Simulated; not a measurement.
Input for the program: R-CCSD(T)/def2-SVPD on PH3 (SMILES P) with ghost functions, monomers drawn apart or pushed together.

Input:
```yaml
crystal:
  periodic: [false, false, false]
  atoms:
    - {symbol: P, position_ang: [-0.02368630, 0.12211135, -0.47461598]}
    - {symbol: H, position_ang: [1.38807192, -0.00196129, -0.46009729]}
    - {symbol: H, position_ang: [-0.23775009, -1.26422134, -0.27260405]}
    - {symbol: H, position_ang: [-0.11148580, 0.02546532, -1.88833417]}
basis:
  gaussian:
    orbitals: def2-SVPD
    ghost_atoms:
      - {symbol: As, position_ang: [0.36607133, 0.64630131, 6.04609456]}
      - {symbol: H, position_ang: [0.46489153, 0.77259651, 7.56467772]}
      - {symbol: H, position_ang: [-1.14369145, 0.84654390, 6.06245831]}
      - {symbol: H, position_ang: [0.62372131, 2.13338022, 5.84069272]}
magnetization: {spin_polarized: false}
correlation: {method: ccsd_t, electrons: outside_noble_gas}
scf: {lower_state_search: off}
```

Output:

```
Functional definition: HF
[...]
these checks for a lower state are left out or cut short: stability, starts, cluster_reference, orbital_swaps, neighbouring_geometries, increment
integrals: 0.13 GiB planned
914 factors; integrals over basis functions are off by at most 1.1e-3 eV
mean field: 0.18 GiB planned
mean field evaluation 1: about -9315.7633 eV, gradient 9.1e0 eV
mean field evaluation 2: about -9315.7627 eV, gradient 9.1e0 eV
mean field evaluation 4: about -9316.2649 eV, gradient 7.2e-1 eV
mean field evaluation 8: about -9316.2694 eV, gradient 2.0e-4 eV
mean field -9316.26937729 eV, -342.3665848213 hartree, gradient 2.7e-6 eV, S^2 0.000000; 0 other end points of the search recorded, 0 dependent functions left out
5 core orbitals not correlated
reference -9316.26937729 eV, -342.3665848213 hartree; 4, 4 occupied and 101, 101 virtual orbitals, 914 factors
second order -3.85723617 eV of doubles, -0.00000000 eV of singles
coupled cluster: 0.43 GiB planned
cycle   1  -4.44146705 eV  change   -5.8e-1 eV  update   5.7e-2
cycle   2  -4.64544106 eV  change   -2.0e-1 eV  update   2.0e-2
cycle   3  -4.65483521 eV  change   -9.4e-3 eV  update   4.9e-3
cycle   4  -4.65356042 eV  change    1.3e-3 eV  update   1.5e-3
cycle   5  -4.65317632 eV  change    3.8e-4 eV  update   4.6e-4
cycle   6  -4.65313659 eV  change    4.0e-5 eV  update   1.3e-4
cycle   7  -4.65315596 eV  change   -1.9e-5 eV  update   4.2e-5
cycle   8  -4.65315988 eV  change   -3.9e-6 eV  update   1.3e-5
cycle   9  -4.65315804 eV  change    1.8e-6 eV  update   4.0e-6
perturbative correction -0.12651390 eV, -0.0046493002 hartree
Total energy: -9321.04904924 eV, -342.5422345255 hartree
Checks for a lower state left out: stability, starts, cluster_reference, orbital_swaps, neighbouring_geometries, increment
```

Self-consistency was reached.

Cost: about 2.6 core-seconds (a rough figure).
